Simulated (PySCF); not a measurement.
# UMP2/STO-3G run of C3H5NO− (SMILES C/N=C\[CH][O-])

What is the vertical ionisation energy of C3H5NO− at UMP2/STO-3G? The job is set up through a Python script.

The calculation is run with PySCF 2.14.0.

## Step 1: Starting point

C3H5NO− has 10 atoms, charge -1, and is taken as a doublet. As SMILES, `C/N=C\[CH][O-]`. The shape is that of a GFN2-xTB optimisation. This is one conformer, not always the lowest.

Bond lengths: C1–N2 1.434 Å, N2–C3 1.328 Å, C3–C4 1.402 Å, C4–O5 1.263 Å, C1–H6 1.096 Å, C1–H7 1.099 Å, C1–H8 1.101 Å, C3–H9 1.094 Å, C4–H10 1.128 Å. Some angles: C1–N2–C3 117.4°, N2–C3–C4 132.6°, C3–C4–O5 130.8°, N2–C1–H6 113.5°, N2–C1–H7 108.2°, N2–C1–H8 111.6°, N2–C3–H9 112.4°, C4–C3–H9 114.9°, C3–C4–H10 112.2°, O5–C4–H10 117.0°.

## Step 2: A single-point energy at UMP2/STO-3G

run.py

```python
from pyscf import gto, scf, mp

molecule = gto.Mole()
molecule.atom = '''
C     -2.200359    -0.699558     1.527862
N     -0.273141    -2.191270     0.342116
C      1.515296    -0.969259    -0.924511
C      1.919508     1.599521    -1.429729
O      0.668717     3.529668    -0.789357
H     -2.886953     0.854704     0.343420
H     -3.791301    -1.950084     1.995097
H     -1.524763     0.154013     3.301862
H      2.916339    -2.250343    -1.744425
H      3.656677     1.922588    -2.622335
'''
molecule.max_memory = 1860
molecule.verbose = 4
molecule.charge = -1
molecule.spin = 1
molecule.unit = 'bohr'
molecule.basis = 'sto-3g'
molecule.build()

hf = scf.UHF(molecule)
hf.conv_tol = 1e-10
hf.kernel()
if not hf.converged:
    hf = hf.newton().run(hf.mo_coeff, hf.mo_occ)

pt = mp.MP2(hf, frozen=5).run()
etot = pt.e_tot
print(f'total energy: {etot:.8f} hartree')
```

Run with:

```bash
$ OMP_NUM_THREADS=1 python run.py
```

Standard output:

```text
PySCF version 2.14.0

[INPUT] num. atoms = 10
[INPUT] num. electrons = 39
[INPUT] charge = -1
[INPUT] spin (= nelec alpha-beta = 2S) = 1
[INPUT] symmetry False subgroup None
[INPUT] Mole.unit = bohr
[INPUT] Symbol           X                Y                Z      unit          X                Y                Z       unit  Magmom
[INPUT]  1 C     -1.164379838643  -0.370190151317   0.808509751831 AA   -2.200359000000  -0.699558000000   1.527862000000 Bohr   0.0
[INPUT]  2 N     -0.144539992568  -1.159570146973   0.181039990691 AA   -0.273141000000  -2.191270000000   0.342116000000 Bohr   0.0
[INPUT]  3 C      0.801860110998  -0.512909774279  -0.489230152445 AA    1.515296000000  -0.969259000000  -0.924511000000 Bohr   0.0
[INPUT]  4 C      1.015759889779   0.846430061588  -0.756580004591 AA    1.919508000000   1.599521000000  -1.429729000000 Bohr   0.0
[INPUT]  5 O      0.353869796955   1.867819867714  -0.417709735680 AA    0.668717000000   3.529668000000  -0.789357000000 Bohr   0.0
[INPUT]  6 H     -1.527709736597   0.452289878882   0.181730037774 AA   -2.886953000000   0.854704000000   0.343420000000 Bohr   0.0
[INPUT]  7 H     -2.006270088938  -1.031940012180   1.055759865975 AA   -3.791301000000  -1.950084000000   1.995097000000 Bohr   0.0
[INPUT]  8 H     -0.806869831654   0.081500169785   1.747270124003 AA   -1.524763000000   0.154013000000   3.301862000000 Bohr   0.0
[INPUT]  9 H      1.543260138117  -1.190830232353  -0.923109956159 AA    2.916339000000  -2.250343000000  -1.744425000000 Bohr   0.0
[INPUT] 10 H      1.935030136095   1.017389755588  -1.387679921398 AA    3.656677000000   1.922588000000  -2.622335000000 Bohr   0.0

nuclear repulsion = 160.954850728456
number of shells = 20
number of NR pGTOs = 90
number of NR cGTOs = 30
basis = sto-3g
ecp = {}

******** <class 'pyscf.scf.uhf.UHF'> ********
method = UHF
initial guess = minao
damping factor = 0
level_shift factor = 0
DIIS = <class 'pyscf.scf.diis.CDIIS'>
diis_start_cycle = 1
diis_space = 8
diis_damp = 0
SCF conv_tol = 1e-10
SCF conv_tol_grad = None
SCF max_cycles = 50
direct_scf = True
direct_scf_tol = 1e-13
number electrons alpha = 20  beta = 19
Set gradient conv threshold to 1e-05
init E= -243.463243063306
[... the frontier-level lines of each cycle are left out ...]

cycle= 1 E= -242.28930363906  delta_E= 1.17  |g|= 0.478  |ddm|= 2.99
cycle= 2 E= -242.422046909782  delta_E= -0.133  |g|= 0.297  |ddm|= 0.968
cycle= 3 E= -242.472607146913  delta_E= -0.0506  |g|= 0.0567  |ddm|= 0.381
cycle= 4 E= -242.48041725443  delta_E= -0.00781  |g|= 0.0399  |ddm|= 0.146
cycle= 5 E= -242.485753001468  delta_E= -0.00534  |g|= 0.0269  |ddm|= 0.14
cycle= 6 E= -242.488984974823  delta_E= -0.00323  |g|= 0.0107  |ddm|= 0.169
cycle= 7 E= -242.489274980119  delta_E= -0.00029  |g|= 0.00483  |ddm|= 0.0417
cycle= 8 E= -242.489364336255  delta_E= -8.94e-05  |g|= 0.00241  |ddm|= 0.025
cycle= 9 E= -242.489391370728  delta_E= -2.7e-05  |g|= 0.00155  |ddm|= 0.0126
cycle= 10 E= -242.489405161381  delta_E= -1.38e-05  |g|= 0.000778  |ddm|= 0.0122
cycle= 11 E= -242.48940764012  delta_E= -2.48e-06  |g|= 0.000442  |ddm|= 0.00433
cycle= 12 E= -242.489408635686  delta_E= -9.96e-07  |g|= 0.000217  |ddm|= 0.00358
cycle= 13 E= -242.489408821181  delta_E= -1.85e-07  |g|= 9.98e-05  |ddm|= 0.00134
cycle= 14 E= -242.489408862638  delta_E= -4.15e-08  |g|= 5.04e-05  |ddm|= 0.000662
cycle= 15 E= -242.489408872766  delta_E= -1.01e-08  |g|= 1.38e-05  |ddm|= 0.000382
cycle= 16 E= -242.489408873236  delta_E= -4.7e-10  |g|= 6.62e-06  |ddm|= 6.84e-05
cycle= 17 E= -242.489408873319  delta_E= -8.25e-11  |g|= 3.63e-06  |ddm|= 2.32e-05
Extra cycle  E= -242.48940887334  delta_E= -2.14e-11  |g|= 2.52e-06  |ddm|= 7.11e-06
converged SCF energy = -242.48940887334  <S^2> = 0.92966383  2S+1 = 2.1722466

******** <class 'pyscf.mp.ump2.UMP2'> ********
nocc = (np.int64(15), np.int64(14)), nmo = (25, 25)
frozen orbitals 5
E(UMP2) = -242.713285203048  E_corr = -0.223876329707616
E(SCS-UMP2) = -242.721631045576  E_corr = -0.232222172235719
E_corr(same-spin) = -0.0420339500924081
E_corr(oppo-spin) = -0.181842379615208
total energy: -242.71328520 hartree
```

It took 0.95 s on 1 thread of Arm Neoverse V1, shared host; peak memory 0.12 GiB.

## Step 3: Singlet neutral C3H5NO, same level

run.py

```python
from pyscf import gto, mp

mol = gto.M(
    atom='''
C   -1.164380  -0.370190   0.808510
N   -0.144540  -1.159570   0.181040
C    0.801860  -0.512910  -0.489230
C    1.015760   0.846430  -0.756580
O    0.353870   1.867820  -0.417710
H   -1.527710   0.452290   0.181730
H   -2.006270  -1.031940   1.055760
H   -0.806870   0.081500   1.747270
H    1.543260  -1.190830  -0.923110
H    1.935030   1.017390  -1.387680
''',
    max_memory=1860,
    spin=0,
    verbose=3,
    basis='sto-3g',
)

calc0 = mol.RHF()
calc0.conv_tol = 1e-10
calc0.kernel()
if not calc0.converged:
    calc0 = calc0.newton().run(calc0.mo_coeff, calc0.mo_occ)

pt = mp.MP2(calc0, frozen=5).run()
e_tot = pt.e_tot
print('E(%s) = %.9f' % ('MP2', e_tot))
```

Run with:

```bash
$ OMP_NUM_THREADS=1 python run.py
```

Standard output:

```text
converged SCF energy = -242.609787017418
E(RMP2) = -242.905933047683  E_corr = -0.296146030265106
E(SCS-RMP2) = -242.91897913081  E_corr = -0.309192113392077
E(MP2) = -242.905933048
```

Wall time 0.89 s (1 thread of Arm Neoverse V1, shared host); peak memory 0.12 GiB.

## Step 4: Outcome

At UMP2/STO-3G, 5 core orbitals frozen:

```
                                                                   quantity          value
                                              doublet C3H5NO−: total energy  -242.71329 Eh
doublet C3H5NO−: HOMO energy (Hartree–Fock orbitals) (highest over α and β)        2.62 eV
 doublet C3H5NO−: LUMO energy (Hartree–Fock orbitals) (lowest over α and β)       15.37 eV
               doublet C3H5NO−: correlation energy (5 core orbitals frozen)     -223.9 mEh
                         doublet C3H5NO−: ⟨S²⟩ of the reference determinant          0.930
                                       singlet neutral C3H5NO: total energy  -242.90593 Eh
               singlet neutral C3H5NO: dipole moment (Hartree–Fock density)         0.50 D
                singlet neutral C3H5NO: HOMO energy (Hartree–Fock orbitals)       -8.94 eV
                singlet neutral C3H5NO: LUMO energy (Hartree–Fock orbitals)        4.59 eV
              singlet neutral C3H5NO: HOMO–LUMO gap (Hartree–Fock orbitals)       13.54 eV
        singlet neutral C3H5NO: correlation energy (5 core orbitals frozen)     -296.1 mEh
                        vertical detachment energy (to the singlet neutral)      -5.242 eV
```

What this shows: The species is unbound against losing an electron at this level, by 5.24 eV (−121 kcal/mol); missing correlation or diffuse functions can give that sign where the real anion is bound. Only the singlet of the ionised species was computed; a triplet could lie lower. In a minimal basis such a difference can be off by several eV, whatever the method. ⟨S²⟩ (doublet C3H5NO−) is 0.93 where a pure doublet has 0.75: the reference is spin-contaminated. Mulliken charges (doublet C3H5NO−) of the mean-field density run from -0.37 on N2 to +0.04 on H6; they depend strongly on the basis. The HOMO (doublet C3H5NO−) lies at positive energy, 2.62 eV: the electron is unbound at this level or held by a compact basis; values depend on the basis.
